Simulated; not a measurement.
**Telling isomers of CH5BO apart by their spectra**

These gas-phase data were calculated for one isomer of CH5BO at PBE0-D4/def2-TZVP (harmonic, unscaled wavenumbers; equilibrium rotational constants with average atomic masses):

```
rotational constants            : 48.35, 8.646, 7.676 GHz
all wavenumbers above 1500 cm⁻¹ : 3888, 3137, 3096, 3037, 2544
```

Candidates:

(1) `BOC`, a singlet
(2) `CBO`, a singlet

Problem. Which structure fits?

Solution. Candidate (2). The band at 3888 cm⁻¹ lies where the O–H stretch is expected; (1) has no mode between 3300 and 4000 cm⁻¹.

The same quantities for all candidates:

|  | rotational constants (GHz) | wavenumbers above 1500 cm⁻¹ | E above the lowest, PBE0-D4/def2-TZVP (kcal/mol) |
| --- | --- | --- | --- |
| (1) | 51.65, 10.41, 9.162 | 3131, 3124, 3041, 2650, 2541, 1505 | 24.1 |
| (2) | 48.35, 8.646, 7.676 | 3888, 3137, 3096, 3037, 2544 | 0.0 |

Each candidate is one conformer. Programs: an electronic-structure code.

Run times: 4 timed runs behind this (inputs of 8 atoms) took 24 s to 3 min of wall time each, on 2 threads of AMD EPYC (Zen 3). The hosts were shared, and the program was a development build.
